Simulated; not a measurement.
Program: an electronic-structure code.

Input:

```yaml
crystal:
  periodic: [false, false, false]
  atoms:
    - { symbol: Al, position_ang: [0.025281, -0.033479, -0.009249] }
    - { symbol: C, position_ang: [-0.029827, -0.135703, 1.948828] }
    - { symbol: H, position_ang: [0.909139, -0.103948, 2.452382] }
    - { symbol: H, position_ang: [-0.624551, 0.693903, 2.177894] }
    - { symbol: H, position_ang: [-0.562371, -0.985426, 2.360361] }
    - { symbol: H, position_ang: [1.480887, -0.063147, -0.74384] }
    - { symbol: C, position_ang: [-1.739602, 0.169418, -0.958394] }
    - { symbol: H, position_ang: [-2.047664, 1.1437, -0.810401] }
    - { symbol: H, position_ang: [-1.504086, 0.195295, -2.013151] }
    - { symbol: H, position_ang: [-2.435101, -0.60564, -0.654904] }
basis:
  gaussian: { orbitals: "6-31G*" }
hamiltonian:
  xc: hf
md:
  timestep: 4.0
  n_steps: 25
  ensemble: nve
  temperature: 1000.0
  initial_velocities: maxwell_boltzmann
  seed: 492440
  friction: 0.01
```

Command:

```bash
$ dft run input.yaml --threads 1 --pin off --max-ram 2048MiB --backend cpu --events-out ev --progress --plain --runs-dir out
```

Q: Does this input run?

A: The program refused the input.

```
Error: invalid value for `md.friction`: only applies to ensemble: nvt_langevin or npt_langevin — drop it or switch ensemble
```

Run time: the run behind this (10 atoms in its input) lasted 0.03 s of wall time on one thread of Arm Neoverse V2. The host was shared with other jobs. The program was a development build.
